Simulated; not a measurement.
A run for the program: U-B3LYP/cc-pVTZ on H2O (SMILES O), a point of a bond scan (R = 1.685 Å).

Input:
```yaml
crystal:
  periodic: [false, false, false]
  atoms:
    - {symbol: O, position_ang: [-0.00055017, 0.11688585, 0.00000000]}
    - {symbol: H, position_ang: [-1.33449863, -0.91216677, 0.00000000]}
    - {symbol: H, position_ang: [1.34302623, -0.89956397, 0.00000000]}
basis:
  gaussian:
    orbitals: cc-pVTZ
hamiltonian:
  xc: {name: B3LYP}
magnetization: {spin_polarized: true, initial_magnetization: 0}
```

The log:

```
WARN dft: RAYON_NUM_THREADS=2 ignored (pool sized by the plan → 2); use --threads N
Functional definition: B3LYP
integrals: 0.00 GiB planned
287 factors; their error is unknown
mean field: 0.11 GiB planned
mean field evaluation 1: about -2064.5560 eV, gradient 4.5e1 eV
mean field evaluation 2: about -2014.5124 eV, gradient 9.4e1 eV
mean field evaluation 4: about -2073.3154 eV, gradient 2.3e0 eV
mean field evaluation 8: about -2073.3469 eV, gradient 6.5e-2 eV
mean field evaluation 16: about -2073.3424 eV, gradient 4.7e-5 eV
mean field evaluation 32: about -2073.4468 eV, gradient 5.1e-4 eV
mean field -2073.44680752 eV, -76.1977647436 hartree, gradient 2.7e-5 eV, S^2 0.436621; 5 other end points of the search recorded, 0 dependent functions left out
reference -2073.44699618 eV, -76.1977716769 hartree; 5, 5 occupied and 53, 53 virtual orbitals, 287 factors
Total energy: -2073.44699618 eV, -76.1977716769 hartree
```

The calculation finished and met its thresholds. Its determinant has ⟨S²⟩ = 0.44, a mixture of spin states.

Cost: around 2.7 core-seconds (rough).
